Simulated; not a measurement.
Chalcopyrite AgAlS2, treated with revPBE (plane waves, PAW).

Settings: plane-wave cutoff 520 eV, 8×8×8 k mesh, Fermi–Dirac smearing 0.01 eV, no spin polarisation, scalar-relativistic PAW data made under PBE.

Shape and atoms are relaxed at each volume.

Pressure at four volumes; x = ln(V/22.270 Å³). One pressure is withheld.

```csv
V (Å³/atom),x,P (GPa)
21.379,-0.0408,?
21.824,-0.0202,1.22
22.270,0.0000,0.01
23.161,0.0392,-2.02
```

Pass a parabola P(x) through the three rows shown, estimate the bulk modulus and its pressure derivative near zero pressure, and predict the withheld pressure.

Slopes between the rows: (0.01 − (1.22))/(0.0000 − (-0.0202)) = -59.90 and (-2.02 − (0.01))/(0.0392 − (0.0000)) = -51.79 GPa. Their difference over the span 0.0594 is c = 8.11/0.0594 = 136.5 GPa, so P(x) = 1.22 + (-59.90)(x − (-0.0202)) + 136.5 (x − (-0.0202))(x − (0.0000)). At the middle row B = −dP/dx = −[-59.90 + 136.5 × 0.0202] = 57.1 GPa, and B′ = dB/dP = 2c/B = 4.8. At x = -0.0408 the parabola gives 2.57 GPa; the run gives 2.58 GPa. The Birch–Murnaghan fit to the energies at all volumes has B0 = 56.9 GPa and B′ = 4.9.

Note: the volume lies 7 % above that of the published cell; the bulk modulus comes from volumes at which shape and atoms were relaxed.

The program is a code for electronic structure.
